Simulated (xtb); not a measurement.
xtb was given this input:
```
$ xtb mol.xyz --gfn 0 --chrg -1 --uhf 1 --json

# file mol.xyz
11

C      0.89556841    -0.62693231     0.00894819
C      2.36249557    -0.21115776     0.02829502
C     -0.00837571     0.59425323     0.00182904
H      0.67244806    -1.23599530     0.88678452
H      0.69409767    -1.23025825    -0.87803793
H      3.00106085    -1.09029661     0.03327060
Cl    -1.72614612     0.10884623    -0.02082132
H      2.60373276     0.38459165    -0.84900501
H      2.58209192     0.37885692     0.91510288
H      0.13553048     1.19997169     0.89678449
H      0.15739271     1.20576508    -0.88537060
```

**Question.** What partial charges in atom order does GFN0-xTB in xtb give?

**Answer.** C1 -0.07, C2 -0.36, C3 -0.08, H4 -0.01, H5 -0.01, H6 -0.01, Cl7 -0.47, H8 0.01, H9 0.01, H10 -0.01, H11 -0.01

**Question.** What total energy does GFN0-xTB give?

**Answer.** -15.8249 Eh
